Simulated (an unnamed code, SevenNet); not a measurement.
# Chalcopyrite AgInSe2: properties by level of theory

```
level (code)           lattice constant a (Å)  c axis length (Å)
---------------------  ----------------------  -----------------
SevenNet-l3i5                           6.212             12.042
LDA (unnamed code)                            5.983             11.776
PBE (unnamed code)                            6.194             12.071
PBEsol (unnamed code)                         6.062             11.879
PBE-D3(BJ) (unnamed code)                     6.114             11.875
r²SCAN+rVV10 (unnamed code)                   6.116             11.802
```

Caveats: the relaxation could not lower the start's symmetry, so the cell can be a saddle point above a distorted one (SevenNet-l3i5, PBE, PBE-D3(BJ)). The unnamed code's density-functional and Hartree–Fock values are scalar-relativistic unless marked +SOC, with PAW data made under PBE.

Computed values are for the static lattice.

The unnamed code is a first-principles code.
